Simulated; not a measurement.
# ClFH2Si: search for a transition state

Wanted: the transition state of a insertion of a carbenoid (form Si1–H3, Si1–F4 and break H3–F4). The guess is relaxed with those distances held, a saddle search follows, and vibrations and two downhill relaxations check it.

Method: PBE0-D4, def2-SVP first, then def2-TZVP; program: unnamed code, Gaussian basis.

90 further runs of the same task are left out: 90 set aside as unsound or not needed.

**1. Where the work starts**

The guess: 5 atoms, charge 0, spin multiplicity 1.

Atoms are counted from 1 here; the program's logs count them from 0.

Bond lengths: Si1–Cl2 2.023 Å, Si1–H3 1.559 Å, Si1–H5 1.455 Å. Angles: Cl2–Si1–H3 128.6°, Cl2–Si1–H5 104.3°, H3–Si1–H5 113.7°.

Geometry (Å):

```xyz
5
charge 0, multiplicity 1
Si   -0.2230   -0.4095    0.2852
Cl    1.3629   -1.6573    0.1490
H    -0.9766    0.3340   -0.8593
F    -0.2471    1.2965   -1.0040
H     0.0838    0.4363    1.4290
```

Distances that are to change: Si1–H3 1.56 Å, Si1–F4 2.14 Å, H3–F4 1.22 Å.

**2. Constrained relaxation of the guess**

Contents of hold/in.yaml:

```yaml
crystal:
  periodic: [false, false, false]
  atoms:
    - {symbol: Si, position_ang: [-0.223000, -0.409500, 0.285200]}
    - {symbol: Cl, position_ang: [1.362900, -1.657300, 0.149000]}
    - {symbol: H, position_ang: [-0.976600, 0.334000, -0.859300]}
    - {symbol: F, position_ang: [-0.247100, 1.296500, -1.004000]}
    - {symbol: H, position_ang: [0.083800, 0.436300, 1.429000]}
basis:
  gaussian: {orbitals: def2-SVP}
hamiltonian: {xc: pbe0, dispersion: d4}
relax: {f_tol: 0.08, max_steps: 120, escape_saddle: false, constraints: [{distance: [0, 2]}, {distance: [0, 3]}, {distance: [2, 3]}]}
```

Command:

```bash
dft run in.yaml --threads 2 --pin off --events-out ev --progress --plain --max-ram 4352MiB
```

After this run come: A starting Hessian; Saddle search in the small basis; Saddle search in triple zeta; Vibrations at the point found; Relaxing after a step of 0.30 Å one way along the mode; Relaxing after a step of 0.30 Å the other way along the mode.

**Question.** What will these runs give? Wanted: imaginary mode; barrier from the start side; barrier from the end side; energy of the step; pairs that change; zero-point energy at the saddle.

**Answer**, as computed:

```
                       quantity                                       value
                 imaginary mode                                  1235i cm⁻¹
    barrier from the start side                                 56.3 kJ/mol
      barrier from the end side                                362.8 kJ/mol
             energy of the step                               -306.6 kJ/mol
              pairs that change  Si1–H3 formed, Si1–F4 formed, H3–F4 broken
zero-point energy at the saddle                                    0.459 eV
```

What this shows: The point has a single imaginary mode (1235i cm⁻¹), as a transition state must. The two relaxations end on the structures that were planned. At PBE0-D4/def2-TZVP the electronic barrier is 56.3 kJ/mol, about 23 kT at 298 K, and the step runs 306.6 kJ/mol downhill. With so stiff a mode tunnelling counts: Wigner's rough correction is a factor of 2.5 at 298 K. A step off the saddle overshot and began above it in energy, so the link to its end is likely but not proven.

Time and hardware: 98 of the runs behind this (inputs of 2 to 5 atoms) took 0.1 to 47 s of wall time each (median 1.3 s), on 2 threads (processor not recorded). For example: PBE0-D4/def2-TZVPP (5 runs, 2 to 5 atoms), 0.15 to 1.2 s each; PBE0-D4/def2-TZVP relaxation (2 runs, 2 to 3 atoms), 0.7 to 3.2 s each; PBE0-D4/def2-SVP (2 runs, 5 atoms), 4 to 13 s each; PBE0-D4/def2-TZVP vibrational analysis (5 runs, 2 to 5 atoms), 1 to 27 s each; PBE0-D4/def2-TZVP (2 runs, 5 atoms), 12 to 47 s each. The times give a sense of scale, and aren't a controlled comparison. The program was a development build.
